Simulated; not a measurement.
# AlSiH (singlet): inputs that go wrong at distance Al2–H3 = 3.534 Å

2 inputs are run for AlSiH (singlet) as typed; the log has to tell whether the result can be used and what must change.

Method: the settings change from run to run; program: unnamed code, Gaussian basis.

## Step 1: The system

The geometry derives from a PBE0/def2-TZVP stationary point (not a proven minimum). One bond is set to the value named and the two fragments are kept rigid.

3 atoms, charge 0, spin multiplicity 1.

Atoms are counted from 1 here; the program's logs count them from 0.

Bond lengths: Si1–Al2 2.354 Å.

## Step 2: Attempt 1

File in.yaml:

```yaml
crystal:
  periodic: [false, false, false]
  atoms:
    - {symbol: Si, position_ang: [0.000000, 0.000000, -2.747203]}
    - {symbol: Al, position_ang: [0.000000, 0.000000, -0.393399]}
    - {symbol: H, position_ang: [0.000000, 0.000000, 3.140601]}
basis:
  gaussian: {orbitals: "6-31++G**"}
correlation: {method: fic_mrcisd_q, electrons: outside_noble_gas, active_space: {window: {electrons: 2, orbitals: 2}, places: [1, 2]}}
```

On the command line:

```bash
$ dft run in.yaml --threads 1 --pin off --events-out ev --progress --plain --max-ram 2393MiB
```

The log of the run:

```text
Error: invalid value for `correlation.active_space`: name one of window, places and ras
```

Wall time 0.03 s (1 thread of Arm Neoverse V2, shared host).

**Diagnosis.** The run was refused. The active space is defined twice. Fix: keep one definition.

## Step 3: Attempt 2

File in.yaml:

```yaml
crystal:
  periodic: [false, false, false]
  atoms:
    - {symbol: Si, position_ang: [0.000000, 0.000000, -2.747203]}
    - {symbol: Al, position_ang: [0.000000, 0.000000, -0.393399]}
    - {symbol: H, position_ang: [0.000000, 0.000000, 3.140601]}
basis:
  gaussian: {orbitals: cc-pVDZ}
magnetization: {spin_polarized: false}
hamiltonian: {xc: {name: r2SCAN}, pseudopotentials: {relativity: scalar}}
correlation: {method: bccd_t, electrons: valence}
symmetry: c1
```

Same command.

The log of the run:

```text
Error: YAML parse error: error: line 12 column 1: unknown field `symmetry`, expected one of crystal, accuracy, basis, kpoints, hamiltonian, magnetization, projection, total_charge, correlation, batch, efield, external_charges, scf, relax, neb, saddle, md, ramp, phonons, dielectric, real_time, elastic, magnetic_configurations, gw, evaluate, workflow, output, checkpoint, execution
  --> <input>:12:1
   |
10 | hamiltonian: {xc: {name: r2SCAN}, pseudopotentials: {relativity: …
11 | correlation: {method: bccd_t, electrons: valence}
12 | symmetry: c1
   | ^ unknown field `symmetry`, expected one of crystal, accuracy, basis, kpoints, hamiltonian, magnetization, projection, total_charge, correlation, batch, efield, external_charges, scf, relax, neb, saddle, md, ramp, phonons, dielectric, real_time, elastic, magnetic_configurations, gw, evaluate, workflow, output, checkpoint, execution
```

Run time: 0.03 s. Hardware: 1 thread of Arm Neoverse V2, shared host.

What is wrong: The run was refused. The input holds a key that the program doesn't read here. Cure: remove it or spell it as the reference does.

## Step 4: Summary

| attempt | level | ended | cause | time |
| --- | --- | --- | --- | --- |
| 1 | MRCISD+Q(2,2)/6-31++G** | refused | the active space is defined twice | 0.03 s |
| 2 | BCCD(T)/cc-pVDZ | refused | the input holds a key that the program doesn't read here | 0.03 s |

2 refused.
